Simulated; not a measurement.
Lattice parameter a (Å) of 28 elemental solids other than molecular ones, computed with HSE06 (plane waves, PAW) and with PBE0 (plane waves, PAW). The set holds measured phases with no doubt noted on the run or the magnetic state but for the caveats below. 20 more of the class have both values but aren't in it, for one of these reasons: built or high-temperature cells, doubts on the run or the magnetic state, unlike cells, values of zero, layered or molecular crystals, cells that aren't cubic. Solids without a value at one level (not run, failed, or a magnetic order lost), or held back for tests, aren't counted.

All rows, in order of the shift (worked out from unrounded values):

| solid | HSE06 | PBE0 | shift (%) |
|---|---|---|---|
| grey tin (α-Sn) | 6.556 | 6.544 | -0.18 |
| fcc Ca | 5.591 | 5.581 | -0.18 |
| fcc Al | 4.019 | 4.013 | -0.15 |
| diamond-structure Ge | 5.685 | 5.678 | -0.12 |
| fcc Ag | 4.140 | 4.137 | -0.07 |
| fcc Cu | 3.633 | 3.631 | -0.06 |
| diamond-structure Si | 5.440 | 5.436 | -0.06 |
| bcc Fe | 2.912 | 2.910 | -0.06 |
| bcc V | 2.962 | 2.962 | -0.02 |
| diamond | 3.546 | 3.545 | -0.01 |
| fcc Ni | 3.511 | 3.511 | +0.02 |
| fcc Pt | 3.926 | 3.927 | +0.02 |
| bcc Na | 4.225 | 4.226 | +0.02 |
| fcc Sr | 6.119 | 6.120 | +0.02 |
| fcc Ir | 3.825 | 3.826 | +0.02 |
| fcc Pb | 4.998 | 4.999 | +0.03 |
| bcc Li | 3.463 | 3.464 | +0.04 |
| bcc Mo | 3.136 | 3.138 | +0.05 |
| fcc Rh | 3.779 | 3.781 | +0.05 |
| bcc W | 3.163 | 3.165 | +0.05 |
| fcc Pd | 3.909 | 3.911 | +0.05 |
| fcc Au | 4.126 | 4.129 | +0.06 |
| bcc K | 5.331 | 5.336 | +0.10 |
| bcc Rb | 5.728 | 5.734 | +0.11 |
| bcc Ta | 3.306 | 3.310 | +0.13 |
| bcc Nb | 3.296 | 3.301 | +0.14 |
| bcc Ba | 5.123 | 5.137 | +0.27 |
| bcc Cs | 6.247 | 6.270 | +0.38 |

The shift from HSE06 to PBE0 has a median of +0.02 %, and eight in ten lie between -0.13 % and +0.13 %; PBE0 is the larger in 18 of 28.

The program's runs of these crystals have no spin polarisation, but for bcc Fe, fcc Ni. Meta-GGA and hybrid levels favour moments, which can bear on fcc Pd, bcc Fe, bcc V, fcc Pt, fcc Rh, fcc Ni.

Density-functional runs with spin start from parallel moments for bcc Fe, parallel moments for fcc Ni.

Spin–orbit coupling is left out, also for the solids with elements from indium on (bcc Ta, fcc Pt, bcc Ba, grey tin (α-Sn), bcc W, fcc Ir, bcc Cs, fcc Pb, fcc Au); its size isn't shown.

The program's density-functional and Hartree–Fock values are scalar-relativistic unless marked +SOC, with PAW data made under PBE.
